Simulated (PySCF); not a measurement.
Donors bound to B(CH3)3. Gas-phase values, no solvent. One relaxed conformer stands for each flexible species; it need not be the lowest. Strings in code marks are SMILES.

The HOMO–LUMO gap from two functionals at the same geometries (B3LYP-D3(BJ)/def2-SVP), both in PySCF: PBE-D3(BJ)/def2-TZVP and M06-2X/def2-TZVP. 

| species | PBE-D3(BJ)/def2-TZVP (eV) | M06-2X/def2-TZVP (eV) |
|---|---|---|
| adduct with H2O ([B(CH3)3(H2O)]) | 5.51 | 9.65 |
| adduct with CO ([B(CH3)3(CO)]) | 4.65 | 9.10 |
| adduct with H2S | 5.18 | 9.56 |
| free base H2S | 5.69 | 10.16 |

Over these rows, drawn at random from the members with no instability flagged (it was tested for open shells, ions and some series alone), PBE minus M06-2X: mean -4.36 eV, from -4.47 eV to -4.14 eV.
